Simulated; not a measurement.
fcc Sr, treated with PBEsol (PAW).

Numerical settings: plane-wave cutoff 520 eV, 18×18×18 k mesh, Fermi–Dirac smearing of 0.036 eV (width chosen automatically), scalar-relativistic PAW data made under PBE.

Computed at the level's own relaxed cell.

Hill averages of the elastic tensor: K = 12.3 GPa, G = 6.6 GPa. Volume 51.948 Å³/atom, mean atomic mass 87.620 u.

### Question
Work out the density, the sound velocities of a polycrystal and the elastic Debye temperature at this level.

### Answer
ρ = 1.66054 × 87.620/51.948 = 2.801 g/cm³. v_l = √[(K + 4G/3)/ρ] = 2.745 km/s and v_t = √(G/ρ) = 1.535 km/s. The mean follows from 3/v_m³ = 1/v_l³ + 2/v_t³: v_m = 1.709 km/s. Θ_D = (ħ/k_B) v_m (6π²/V)^(1/3) = 76.38 K Å s/km × 1.709 × 1.0446 Å⁻¹ = 136 K, counting all atoms of the cell.
